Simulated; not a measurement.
in.yaml

```yaml
crystal:
  periodic: [false, false, false]
  atoms:
    - {symbol: Si, position_ang: [0.000000, 0.000000, 3.423247]}
    - {symbol: Mg, position_ang: [0.000000, 0.000000, -0.856753]}
    - {symbol: H, position_ang: [0.000000, 0.000000, -2.566493]}
basis:
  gaussian: {orbitals: 6-31G}
magnetization: {spin_polarized: true, initial_magnetization: 1}
correlation: {method: ccsdtq, electrons: outside_noble_gas}
```

```sh
$ dft run in.yaml --threads 1 --pin off --events-out ev --progress --plain --max-ram 2393MiB
```

Output:

```
540 factors; integrals over basis functions are off by at most 9.2e-8 eV
mean field evaluation 1: about -13303.1168 eV, gradient 6.3e0 eV
mean field evaluation 2: about -13303.1382 eV, gradient 6.3e0 eV
mean field evaluation 4: about -13304.1951 eV, gradient 1.2e0 eV
mean field evaluation 8: about -13304.1502 eV, gradient 4.5e-2 eV
mean field evaluation 16: about -13305.3027 eV, gradient 2.6e-6 eV
mean field evaluation 32: about -13305.3115 eV, gradient 9.2e-3 eV
mean field evaluation 64: about -13304.1495 eV, gradient 2.1e-2 eV
mean field evaluation 96: about -13305.3027 eV, gradient 2.2e-4 eV
mean field evaluation 128: about -13304.8151 eV, gradient 2.0e-3 eV
mean field evaluation 160: about -13305.3113 eV, gradient 1.1e-2 eV
...
mean field -13305.31151542 eV, -488.9611795275 hartree, gradient 6.8e-11 eV, S^2 1.762045; 27 other end points of the search recorded, 0 dependent functions left out
determinant -13305.31151542 eV, -488.9611795275 hartree, with singles and doubles -13306.62455570 eV, -489.0094328677 hartree
determinant -13305.30269731 eV, -488.9608554680 hartree, with singles and doubles -13306.66326958 eV, -489.0108555769 hartree
determinant -13304.81513044 eV, -488.9429377162 hartree, with singles and doubles -13306.42508006 eV, -489.0021022732 hartree
determinant -13304.81378518 eV, -488.9428882787 hartree, with singles and doubles -13306.36714298 eV, -488.9999731248 hartree
determinant -13304.81166515 eV, -488.9428103690 hartree, with singles and doubles -13306.47393191 eV, -489.0038975458 hartree
determinant -13304.50575781 eV, -488.9315684817 hartree, with singles and doubles -13306.03209328 eV, -488.9876602756 hartree
determinant -13304.18987461 eV, -488.9199599880 hartree, with singles and doubles -13306.59277131 eV, -489.0082648129 hartree
determinant -13303.75741581 eV, -488.9040674204 hartree, with singles and doubles -13305.50695059 eV, -488.9683616375 hartree
determinant -13303.50265315 eV, -488.8947050652 hartree, with singles and doubles -13305.27994146 eV, -488.9600192060 hartree
determinant -13302.98614956 eV, -488.8757239086 hartree, with singles and doubles -13304.20411759 eV, -488.9204834079 hartree
determinant -13302.93529311 eV, -488.8738549684 hartree, with singles and doubles -13304.31805285 eV, -488.9246704516 hartree
determinant -13302.90040703 eV, -488.8725729286 hartree, with singles and doubles -13304.81472806 eV, -488.9429229290 hartree
determinant -13302.73016985 eV, -488.8663168276 hartree, with singles and doubles -13304.03557934 eV, -488.9142897416 hartree
determinant -13302.37436221 eV, -488.8532411381 hartree, with singles and doubles -13303.94701026 eV, -488.9110348880 hartree
determinant -13302.19108297 eV, -488.8465057502 hartree, with singles and doubles -13303.66577287 eV, -488.9006996043 hartree
determinant -13302.14335556 eV, -488.8447518002 hartree, with singles and doubles -13303.67480647 eV, -488.9010315831 hartree
determinant -13302.05189820 eV, -488.8413908043 hartree, with singles and doubles -13304.02477975 eV, -488.9138928639 hartree
determinant -13305.31151542 eV, -488.9611795275 hartree, with singles and doubles -13306.63296495 eV, -489.0097419021 hartree
determinant -13305.30269731 eV, -488.9608554680 hartree, with singles and doubles -13306.70138846 eV, -489.0122564198 hartree
determinant -13304.81513044 eV, -488.9429377162 hartree, with singles and doubles -13306.57672386 eV, -489.0076750801 hartree
determinant -13304.81378518 eV, -488.9428882787 hartree, with singles and doubles -13306.57779810 eV, -489.0077145579 hartree
determinant -13304.81166515 eV, -488.9428103690 hartree, with singles and doubles -13306.60041003 eV, -489.0085455309 hartree
determinant -13304.18987461 eV, -488.9199599880 hartree, with singles and doubles -13306.66756082 eV, -489.0110132768 hartree
...
10 core orbitals not correlated: weight in the atoms' cores, before any rotation towards them, 1.000 or more for the frozen orbitals, at most 0.000 for the correlated occupied ones
reference -13305.30269731 eV, -488.9608554680 hartree; 4, 3 occupied and 14, 15 virtual orbitals, 540 factors
second order -0.82939998 eV of doubles, -0.00000000 eV of singles
...
cycle  37  -1.48382172 eV  change   -1.2e-6 eV  update   6.0e-6
cycle  38  -1.48382222 eV  change   -5.0e-7 eV  update   4.9e-6
cycle  39  -1.48382236 eV  change   -1.4e-7 eV  update   4.6e-6
cycle  40  -1.48382277 eV  change   -4.1e-7 eV  update   1.5e-6
cycle  41  -1.48382324 eV  change   -4.7e-7 eV  update   2.2e-6
cycle  42  -1.48382367 eV  change   -4.3e-7 eV  update   1.4e-6
cycle  43  -1.48382402 eV  change   -3.6e-7 eV  update   1.2e-6
cycle  44  -1.48382422 eV  change   -2.0e-7 eV  update   9.0e-7
cycle  45  -1.48382435 eV  change   -1.2e-7 eV  update   9.2e-7
cycle  46  -1.48382443 eV  change   -8.3e-8 eV  update   3.0e-7
Total energy: -13306.78652174 eV, -489.0153850101 hartree
```

The determinant's ⟨S²⟩ is 1.64 against 0.75 for a pure state. The T1 diagnostic is 0.078.

For the same geometry and basis full CI lies 0.1 meV lower. By full CI's occupations no single determinant describes the state well.

Ran on 1 thread of INTEL XEON PLATINUM 8581C, shared host: 26 s wall, 0.19 GiB peak host memory.

Hardware for the timed run behind this: one thread of Intel Xeon Platinum 8581C. The machine was shared with other jobs. The program was a development build.
